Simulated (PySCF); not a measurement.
Gas-phase reaction: 3 (CH3)3Si + CH3COOH ⇌ 3 (CH3)2Si + 2 CH3OCH3 + CH

Energies from PySCF, thermal terms from the rigid-rotor harmonic-oscillator model, ideal gas at 1 bar. † marks an energy on the PBE0/def2-TZVP geometry and frequencies. Open shells (unrestricted): (CH3)3Si (multiplicity 2), CH (multiplicity 2); the rest are closed-shell singlets. Spin-orbit splitting is ignored; it lowers the true energy and changes the entropy of CH. (CH3)3Si, (CH3)2Si: computed as isolated molecules; such fragments, hydroxides, amides, oligomers or adducts are transient or little studied in the gas. Warning, spin contamination: CH (BLYP/def2-TZVP†, M06-2X/def2-TZVP†, PBE0/def2-QZVP†, ωB97M-V/def2-TZVP†).

ωB97M-V/def2-TZVP† gives ΔH°(298 K) = 991 kJ.

Problem. What do PBE0/def2-QZVP†, M06-2X/def2-TZVP†, BLYP/def2-TZVP† give?

Solution. PBE0/def2-QZVP†: 1078 kJ; M06-2X/def2-TZVP†: 1011 kJ; BLYP/def2-TZVP†: 959 kJ. For scale, ΔH°(298 K) is 991 kJ at this level, 1031 kJ at ωB97X-V/def2-TZVP†, and runs from 959 to 1155 kJ over the 13 levels computed.
